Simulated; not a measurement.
Input file:

```yaml
crystal:
  periodic: [false, false, false]
  atoms:
    - {symbol: Si, position_ang: [0.000000, 0.000000, 0.000000]}
    - {symbol: H, position_ang: [0.000000, 0.000000, 1.880000]}
basis:
  gaussian: {orbitals: def2-SVPD}
total_charge: 1
correlation: {active_space: {window: {electrons: 4, orbitals: 6}, fixed_orbitals: true}}
scf: {lower_state_search: off}
output: {forces: true}
```

```sh
$ dft run in.yaml --threads 1 --pin off --events-out ev --progress --plain --max-ram 2393MiB
```

The program prints:

```
these checks for a lower state are left out or cut short: starts, cluster_reference, orbital_swaps, neighbouring_geometries, increment
309 factors; integrals over basis functions are off by at most 1.5e-3 eV
mean field evaluation 1: about -7864.4714 eV, gradient 8.0e0 eV
mean field evaluation 2: about -7864.4712 eV, gradient 8.0e0 eV
mean field evaluation 4: about -7864.9307 eV, gradient 4.9e-1 eV
mean field evaluation 8: about -7864.9328 eV, gradient 4.3e-5 eV
mean field -7864.93283006 eV, -289.0309504619 hartree, gradient 1.6e-6 eV, S^2 0.000000; 0 other end points of the search recorded, 0 dependent functions left out
reference -7864.93283006 eV, -289.0309504619 hartree; 7, 7 occupied and 25, 25 virtual orbitals, 309 factors
state -7865.69304456 eV, -289.0588878294 hartree
the calculation of the forces begins
Total energy: -7865.69304456 eV, -289.0588878294 hartree
Atom 0 at     0.000000     0.000000     0.000000 Å, force    -0.000000     0.000000     2.589249 eV/Å
Atom 1 at     0.000000     0.000000     1.880000 Å, force     0.000000    -0.000000    -2.589249 eV/Å
Dipole moment:     0.000000    -0.000000    -0.077597 e Å
Checks for a lower state left out: starts, cluster_reference, orbital_swaps, neighbouring_geometries, increment
```

Natural occupations: 1.9778 1.9343 0.0326 0.0275 0.0275 0.0003.

Forces (eV/Å):
```
Si   0.000  0.000  2.589
H    0.000  0.000 -2.589
```

Ran on 1 thread of Arm Neoverse V1, shared host: 0.15 s wall, 0.2 GiB peak host memory.
